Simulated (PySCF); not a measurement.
# CH4Si (SMILES C[SiH]): PBE0/STO-3G

Aim: the vertical singlet–triplet gap of CH4Si at PBE0/STO-3G, from 2 runs. 

Program for the calculation: PySCF 2.14.0.

5 further runs of the same task are left out: 5 set aside as unsound or not needed.

## Step 1: Starting point

The species is CH4Si (6 atoms), meant as a singlet with charge 0. As SMILES, `C[SiH]`. The shape is that of a PBE0-D4/def2-TZVP optimisation.

Bond lengths: C1–Si2 1.892 Å, C1–H3 1.098 Å, C1–H4 1.091 Å, C1–H5 1.098 Å, Si2–H6 1.531 Å. Angles: C1–Si2–H6 94.2°, Si2–C1–H3 109.7°, Si2–C1–H4 113.8°, Si2–C1–H5 109.5°, H3–C1–H4 109.0°, H3–C1–H5 105.5°, H4–C1–H5 109.0°.

## Step 2: A single-point energy at PBE0/STO-3G

input.py

```python
from pyscf import gto, dft

mol = gto.M(
    atom=[
    ('C', (-0.093500, -0.366000, -0.370300)),
    ('Si', (0.917300, 0.209800, 1.122300)),
    ('H', (-1.156900, -0.410100, -0.102200)),
    ('H', (0.215000, -1.335600, -0.763000)),
    ('H', (-0.024000, 0.382000, -1.170800)),
    ('H', (0.142200, 1.520000, 1.284000)),
],
    charge=0,
    max_memory=1860,
    basis='sto-3g',
    verbose=3,
    spin=0,
)

mf = dft.RKS(mol, xc='pbe0')
mf.grids.level = 5
mf.conv_tol = 1e-10
mf.kernel()
if not mf.converged:
    mf = mf.newton().run(mf.mo_coeff, mf.mo_occ)

e_final = mf.e_tot
print('Final energy', e_final)
```

On the command line:

```bash
$ OMP_NUM_THREADS=1 python input.py
```

Log:

```text
converged SCF energy = -325.921421518896
Final energy -325.92142151889624
```

Wall time 2.5 s (1 thread of Arm Neoverse V1, shared host); peak memory 0.2 GiB.

## Step 3: The triplet at the same level

calc.py

```python
from pyscf import gto, dft

mol = gto.Mole()
mol.atom = '''
C       -0.093500      -0.366000      -0.370300
Si       0.917300       0.209800       1.122300
H       -1.156900      -0.410100      -0.102200
H        0.215000      -1.335600      -0.763000
H       -0.024000       0.382000      -1.170800
H        0.142200       1.520000       1.284000
'''
mol.max_memory = 1860
mol.spin = 2
mol.verbose = 4
mol.basis = 'sto-3g'
mol.build()

ks = dft.UKS(mol, xc='pbe0')
ks.grids.level = 5
ks.conv_tol = 1e-10
ks.kernel()
if not ks.converged:
    ks = ks.newton().run(ks.mo_coeff, ks.mo_occ)

etot = ks.e_tot
print('E(%s) = %.9f' % ('PBE0', etot))
```

On the command line:

```bash
$ OMP_NUM_THREADS=1 python calc.py
```

Log:

```text
PySCF version 2.14.0

[INPUT] num. atoms = 6
[INPUT] num. electrons = 24
[INPUT] charge = 0
[INPUT] spin (= nelec alpha-beta = 2S) = 2
[INPUT] symmetry False subgroup None
[INPUT] Mole.unit = angstrom
[INPUT] Symbol           X                Y                Z      unit          X                Y                Z       unit  Magmom
[INPUT]  1 C     -0.093500000000  -0.366000000000  -0.370300000000 AA   -0.176689392647  -0.691639761591  -0.699765583926 Bohr   0.0
[INPUT]  2 Si     0.917300000000   0.209800000000   1.122300000000 AA    1.733445774064   0.396464540934   2.120839629599 Bohr   0.0
[INPUT]  3 H     -1.156900000000  -0.410100000000  -0.102200000000 AA   -2.186224153509  -0.774976683684  -0.193130009931 Bohr   0.0
[INPUT]  4 H      0.215000000000  -1.335600000000  -0.763000000000 AA    0.406291116781  -2.523918211969  -1.441861033043 Bohr   0.0
[INPUT]  5 H     -0.024000000000   0.382000000000  -1.170800000000 AA   -0.045353426990   0.721875379584  -2.212491346641 Bohr   0.0
[INPUT]  6 H      0.142200000000   1.520000000000   1.284000000000 AA    0.268719054913   2.872383709339   2.426408343942 Bohr   0.0

nuclear repulsion = 48.6036936811429
number of shells = 12
number of NR pGTOs = 54
number of NR cGTOs = 18
basis = sto-3g
ecp = {}

[... 33 lines left out ...]
WARN: HOMO -0.0292436636325523 >= LUMO -0.182039404640789
[... 42 lines left out ...]
converged SCF energy = -325.85914763577  <S^2> = 2.000809  2S+1 = 3.0005393
E(PBE0) = -325.859147636
```

Wall time 4.5 s (1 thread of Arm Neoverse V1, shared host); peak memory 0.2 GiB.

## Step 4: Outcome

At PBE0/STO-3G:

| quantity | value |
| --- | --- |
| singlet: total energy | -325.92142 Eh |
| singlet: dipole moment | 0.13 D |
| singlet: HOMO energy | -3.21 eV |
| singlet: LUMO energy | 1.57 eV |
| singlet: HOMO–LUMO gap | 4.78 eV |
| triplet: total energy | -325.85915 Eh |
| triplet: dipole moment | 1.14 D |
| triplet: HOMO energy (highest over α and β) | -1.42 eV |
| triplet: LUMO energy (lowest over α and β) | -0.02 eV |
| triplet: ⟨S²⟩ | 2.001 |
| vertical energy of the triplet above the singlet | 1.695 eV |

In words: At this shape the triplet lies 1.69 eV (39 kcal/mol) above the singlet. In a minimal basis such a difference can be off by several eV, whatever the method. Mulliken charges (singlet) run from -0.43 on C1 to +0.42 on Si2.
